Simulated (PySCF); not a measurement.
The vertical singlet excitations below were computed for one of the candidates. Theory: TDDFT B3LYP/def2-SVPD, vertical, gas phase, core orbitals frozen in the response (PySCF). Geometries: GFN2-xTB, one conformer each.

```csv
state,E (eV),f
S1,4.37,0.0001
S2,6.27,0.0008
S3,6.36,0.0018
S4,6.90,0.016
S5,7.02,0.0047
S6,7.34,0.0019
S7,7.43,0.014
S8,7.58,0.032
```

Orbital energies (eV): HOMO-3 -10.11, HOMO-2 -8.35, HOMO-1 -8.27, HOMO -7.49, LUMO -1.23, LUMO+1 0.29, LUMO+2 0.33.

Task: Which candidate is it? All have the formula C4H7ClO.
A. `CO/C(C)=C\Cl`
B. `C=C[C@H](Cl)CO`
C. `ClC[C@@H]1OCC1`
D. `O=CCCCCl`

Result: D. Its S1, at 4.37 eV, is the lowest among the candidates; the nearest of the others has S1 at 5.64 eV. S1 is HOMO→LUMO (98%). S1 has the pattern of n→π* at C=O. At the same level the other candidates give, for their lowest levels:
- `CO/C(C)=C\Cl`: 5.64 eV (f 0.000); 5.79 eV (f 0.001); 6.36 eV (f 0.195); 6.40 eV (f 0.058); 6.83 eV (f 0.001); T1 4.28 eV; HOMO -6.29, LUMO 0.35 eV
- `ClC[C@H]1CCO1`: 6.43 eV (f 0.017); 6.88 eV (f 0.011); 7.26 eV (f 0.004); 7.34 eV (f 0.003); 7.37 eV (f 0.009); T1 6.11 eV; HOMO -7.36, LUMO 0.09 eV
- `C=C[C@H](Cl)CO`: 6.12 eV (f 0.017); 6.43 eV (f 0.154); 6.71 eV (f 0.020); 7.03 eV (f 0.058); 7.18 eV (f 0.012); T1 4.37 eV; HOMO -7.71, LUMO -0.87 eV

Conformer computed: `[O:1]=[CH:2][CH2:3][CH2:4][CH2:5][Cl:6]`: O1–C2–C3–C4 2°, C2–C3–C4–C5 71°, C3–C4–C5–Cl6 64°.
Triplets come from the Tamm–Dancoff approximation.

Run times: 4 timed runs behind this (TDDFT B3LYP/def2-SVPD; inputs of 13 atoms) needed 22 to 52 s of wall time each, on one thread of various Arm Neoverse and Intel Xeon processors (where recorded). Some hosts were shared, so the times are rough.
